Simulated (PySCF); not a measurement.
**Identify the compound**

An unknown has the formula C2F2O2. Its calculated NMR data are:

13C{1H} NMR (computed): δ 155.7 (C, 2C).

Non-relativistic, rapidly exchanging positions averaged, one conformer, isolated molecule. Geometry: PBE0-D3(BJ)/def2-TZVP; NMR shieldings at PBE0/pcSseg-2/GIAO; PySCF 2.14.

Shifts are taken against calculated references (same method and geometry level): 13C (σ = 186.03 ppm) vs TMS.

Problem. What is the structure?

Solution. 
- Rings plus π bonds: 2 (no ring in the answer).
- 1 carbon signal for 2 carbons: some carbons are equivalent by symmetry or fast rotation.
- Carbon types of the structure: 2 × C.
- δC 155.7: carbonyl carbon.

Structure: `O=C(F)C(=O)F`.

This is the structure that produced the data.

Splittings by 19F in the carbon and heteronuclear signals aren't shown, as no couplings were computed. Shifts are as computed. Against solution values, carbons near 30 ppm lie about +3 ppm off and those near 130 ppm about +9 ppm. Of 1211 compounds with measured shifts, 218 miss one by over three times the rms of a fit or turn the order of signals round; such compounds aren't used in these exercises.

The PBE0/pcSseg-2 NMR shielding run behind this (6 atoms in its input) took 12 s of wall time on one thread of Arm Neoverse V2, with a peak memory of 0.88 GiB. The host was shared with other jobs.
